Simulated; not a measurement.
Two isomers of C2H3NO: A = `NC#CO`, B = `NC=C=O`.

Program: an electronic-structure code. Geometries: PBE0-D4/def2-TZVP. ΔE: electronic, gas phase. CCSD(T)/CBS is the MP2 limit (def2-TZVPP, def2-QZVPP) plus CCSD(T) − MP2 in def2-TZVPP, frozen cores. DFT in def2-TZVPP. One conformer a species, not always the lowest.

(1) Which isomer does CCSD(T)/CBS put lower? Give the gap. (Best estimate.)

(2) Give E(B) − E(A) in kJ/mol with HF/def2-TZVPP, r2SCAN-D4, BLYP-D4, CCSD(T)/def2-SVP, MP2/def2-TZVPP, ωB97M-V, CCSD(T)/def2-TZVPP. (An estimate is asked.)

(3) Does the order hold for the free energy at 298.15 K (harmonic terms from PBE0-D4)? (Best estimate.)

Largest T1 diagnostic: 0.015.

Answers

(1) The calculation gave: B, by 113.0 kJ/mol.

(2) The program gave: HF/def2-TZVPP -117.0, r2SCAN-D4 -128.9, BLYP-D4 -128.3, CCSD(T)/def2-SVP -124.5, MP2/def2-TZVPP -115.0, ωB97M-V -118.6, CCSD(T)/def2-TZVPP -118.5. None reverses the order clearly.

(3) The program gave: Yes: G(B) − G(A) = -114.0 kJ/mol, for one conformer each.

From r2SCAN to r2SCAN0 (25 % exact exchange), in def2-TZVPP and without D4, E(B) − E(A) moves by +8.8 kJ/mol. At CCSD(T), def2-SVP lies −11.5 kJ/mol from the extrapolated value and def2-TZVPP −5.5 kJ/mol.

Wall-clock times of runs on species here (7 atoms): BLYP-D4/def2-TZVPP single point (2 runs), 0.95 to 1.1 s each; PBE0-D4/def2-TZVP vibrational analysis (2 runs), 39 to 47 s each. They ran on 2 threads of Arm Neoverse V2 or Intel Xeon Platinum 8488C. The hosts were shared with other jobs. The program was a development build.
